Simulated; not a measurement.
Spectroscopic constants of SO, multiplicity 3 (the spin of the measured ground state).

D_e counts from the fitted minimum to each atom's lowest state at the same level, without counterpoise.

Cores are frozen in the correlated methods.

Codes used: the program with Gaussian orbitals. Values without a source in brackets are computed.

PBE/def2-TZVPP gives 588.1 kJ/mol for the bond energy D_e.

Q: Where do these levels fall relative to PBE: r2SCAN/def2-TZVPP, B3LYP/def2-TZVPP, wB97M-V/def2-TZVPP, B2PLYP/def2-TZVPP, CCSD(T)/def2-QZVPP.

A: r2SCAN/def2-TZVPP -35.5; B3LYP/def2-TZVPP -61.5; wB97M-V/def2-TZVPP -58.4; B2PLYP/def2-TZVPP -63.6; CCSD(T)/def2-QZVPP -78.2 kJ/mol. 0 of 5 lie above PBE; the widest gap is to CCSD(T)/def2-QZVPP. Against measured D0 [from 0 K enthalpies of formation in NIST CCCBDB] plus the zero-point energy at CCSD(T)/CBS(aug-cc-pV(T+d)Z, aug-cc-pV(Q+d)Z); spin–orbit terms not removed, 523.6 kJ/mol, PBE is off by 64.5 kJ/mol.
